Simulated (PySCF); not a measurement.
Donors bound to Al(CH3)3. Gas-phase values, no solvent. One relaxed conformer stands for each flexible species; it need not be the lowest. Strings in code marks are SMILES.

Level of theory: PySCF 2.14.0 with PBE-D3(BJ)/def2-TZVP // PBE0-D3(BJ)/def2-SVP. All candidates: neutral, multiplicity 1. 

The dipole moment is 2.05 D and the HOMO is -6.98 eV. The HOMO–LUMO gap is 6.93 eV.

Which member has these values?
(A) `COC`
(B) `O`
(C) [Al(CH3)3(CH3CN)]
(D) `CO`

B, `O`. The others give `COC`: 1.06 D, -5.85 eV, 6.40 eV; [Al(CH3)3(CH3CN)]: 7.60 D, -5.30 eV, 3.58 eV; `CO`: 1.58 D, -6.17 eV, 6.38 eV
